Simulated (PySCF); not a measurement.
Isomers of C4H9OP. Theory: PySCF 2.14.0, density-fitted response routines, TDDFT B3LYP/def2-SVPD, vertical, gas phase, core orbitals frozen in the response. Geometries: GFN2-xTB; one conformer of each isolated species. Triplets are in the Tamm–Dancoff approximation.

A. `CCPC(C)=O`
B. `OCPC1CC1`
C. `C=CPCOC`
D. `C=CP(C)(C)=O`

Lowest singlet levels (six at most, fewer where fewer were computed) with oscillator strengths:

1. 222 nm (f 0.186); 204 nm (f 0.020); 197 nm (f 0.008); 194 nm (f 0.003); 188 nm (f 0.018); 180 nm (f 0.016); T1 4.08 eV
2. 221 nm (f 0.002); 220 nm (f 0.015); 184 nm (f 0.035); 181 nm (f 0.018); 169 nm (f 0.409); 167 nm (f 0.024); T1 4.48 eV
3. 205 nm (f 0.036); 194 nm (f 0.029); 190 nm (f 0.082); 183 nm (f 0.021); 176 nm (f 0.004); 172 nm (f 0.057); T1 5.24 eV
4. 306 nm (f 0.007); 227 nm (f 0.039); 214 nm (f 0.011); 200 nm (f 0.068); 191 nm (f 0.085); 182 nm (f 0.027); T1 3.45 eV

Question: Which spectrum belongs to which structure?

Answer: 1 = C, 2 = D, 3 = B, 4 = A.
- A: S1 at 4.06 eV, HOMO→LUMO (87%), HOMO-1→LUMO (10%); Löwdin shares by element: HOMO oxygen 37%, phosphorus 35%, carbon 18% or more; LUMO carbon 44% or more, oxygen 31%, phosphorus 12%; HOMO -6.66 and LUMO -1.10 eV.
- B: S1 at 6.04 eV, HOMO→LUMO (91%); Löwdin shares by element: HOMO phosphorus 55%, carbon 23% or more, oxygen 7% (atoms not listed hold the other 15%); LUMO phosphorus 23%, oxygen 19%, carbon 16% or more, hydrogen 13% or more (atoms not listed hold the other 28%); HOMO -6.87 and LUMO -0.01 eV.
- C: S1 at 5.59 eV, HOMO→LUMO (93%); Löwdin shares by element: HOMO phosphorus 44%, carbon 41% or more; LUMO carbon 61% or more, phosphorus 12%, hydrogen 5% or more (atoms not listed hold the other 22%); HOMO -6.47 and LUMO -0.31 eV.
- D: S1 at 5.60 eV, HOMO-1→LUMO (99%); Löwdin shares by element: HOMO oxygen 63%, carbon 18% or more, phosphorus 14%; LUMO carbon 70% or more, hydrogen 6% or more, phosphorus 6% (atoms not listed hold the other 18%); HOMO -7.39 and LUMO -0.84 eV; point group Cs.
C and D have S1 within 0.01 eV of each other; their strongest listed levels stand at 5.59 eV (f 0.186) and 7.34 eV (f 0.409).

Time and hardware: 4 timed runs behind this (TDDFT B3LYP/def2-SVPD; inputs of 15 atoms) needed 27 to 70 s of wall time each, on one thread of Arm Neoverse V2 or Intel Xeon Platinum 8488C (where recorded). Some hosts were shared with other jobs, which can slow a run.
